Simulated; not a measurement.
Molecule: BH, charge 0, multiplicity 1. 
Structure (B3LYP-D3(BJ)/def2-TZVP minimum search):
```xyz
2

B      0.0000     0.0000    -0.2055
H      0.0000     0.0000     1.0276
```
Charge 0, spin multiplicity 1.

Basis-set convergence of Hartree-Fock and CCSD(T) correlation energies (hartree) with the program. Cores are frozen in the correlated levels unless marked. No spin-orbit coupling. Non-relativistic.

The Hartree-Fock reference is unstable (checked in the largest basis), which strains HF and MP2. 

```tsv
basis	functions	E(HF)	E(corr, CCSD(T))
def2-SVP	19	-25.09917	-0.08770
def2-TZVPP	45	-25.13041	-0.10030
def2-QZVPP	87	-25.13144	-0.10354
```

Extrapolating the two largest sets (X = 3 and 4) as X^-3: E(corr) = (64·(-0.10354) - 27·(-0.10030))/37 = -0.1059 Eh, an estimate of the basis-set limit. The largest set recovers 97.8 % of it, the smallest 82.8 %.
